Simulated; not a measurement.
A made-up structure of C3HS, doublet:

```
5
angstrom
C 0.7305 -1.5054 1.2281
C 0.3509 -0.5310 0.4946
C -1.4794 0.0893 -1.0194
S -0.0611 0.5002 -0.2884
H 0.5894 1.6840 -0.4467
```

It is relaxed with PBE-D4/def2-SVP and then PBE0-D4/def2-TZVP. Atoms count as bonded within 1.22 times the sum of their covalent radii (H–H: 0.88 Å). The end point is not checked to be a true minimum.

Problem. Does its bonding change? (Judge from chemistry; the calculation decides.)

Solution. By the calculation: No: no bond forms or breaks.

Where it ends: The first stage lowers the energy by 2.84 eV in 8 steps. It ends as C₃HS ([C][C][SH][C]):
```
5
angstrom
C 0.9609 -1.5358 1.3922
C 0.4874 -0.6412 0.6382
C -1.5810 0.4516 -1.2693
S -0.2233 0.4043 -0.3471
H 0.4864 1.5582 -0.4457
```

Labels in which every atom is bracketed show which atoms are joined, not bond orders.

For scale, one of the runs: PBE0-D4/def2-TZVP relaxation, 136 basis functions, launched by `dft run in.yaml --threads 2 --pin off --events-out ev --progress --plain --max-ram 4352MiB`. Hardware: 2 CPU threads of an Arm Neoverse V1, shared host. Wall time about 28 s.
